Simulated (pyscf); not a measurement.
Thermochemistry of product channels of `[O]=[Hf]([OH])[OH]` + `[H][H]` on the singlet surface, in kJ/mol, from ωB97M-D3(BJ)/def2-TZVP energies (ideal gas, 1 atm, RRHO with modes under 100 cm⁻¹ raised to 100, one conformer, R ln 2 for chiral ones without a mode under 150 cm⁻¹). Single points on ωB97X-D3(BJ)/def2-SVP structures (PySCF, gas phase).

| products | ΔE | ΔH(298 K) | ΔG(298 K) | ΔG(1200 K) |
|---|---|---|---|---|
| `[OH][HfH]([OH])[OH]` | -201.5 | -190.0 | -155.7 | -55.0 |
| `[O]=[HfH][OH]` + `[OH2]` | +142.5 | +151.0 | +142.3 | +127.3 |

These are energies of the channels, which say nothing of barriers. Elements past Kr carry the def2 core potentials, without spin-orbit coupling.
